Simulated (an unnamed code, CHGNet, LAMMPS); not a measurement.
# Si (P6₃/mmc, No. 194; start mp-165; another form than the element's usual one): properties by level of theory

```tsv
level (code)	lattice parameter a (Å)	c axis length (Å)
CHGNet-r²SCAN (CHGNet)	3.835	6.332
SNAP Si_Zuo_JPCA2020.quadratic.snap (LAMMPS)	…	6.280
PBE (unnamed code)	…	6.365
PBEsol (unnamed code)	…	…
```

What belongs in the gaps?


- SNAP Si_Zuo_JPCA2020.quadratic.snap (LAMMPS), lattice parameter a (Å): 3.878
- PBE (unnamed code), lattice parameter a (Å): 3.851
- PBEsol (unnamed code), lattice parameter a (Å): 3.825
- PBEsol (unnamed code), c axis length (Å): 6.324

Caveats: the relaxation could not lower the start's symmetry, so the cell can be a saddle point above a distorted one (CHGNet-r²SCAN, SNAP Si_Zuo_JPCA2020.quadratic.snap, PBE, PBEsol). The unnamed code's density-functional and Hartree–Fock values are scalar-relativistic unless marked +SOC, with PAW data made under PBE.

Static lattice: no zero-point or thermal effects.

A start named mp-… is a Materials Project structure, which can be a computed phase never made.
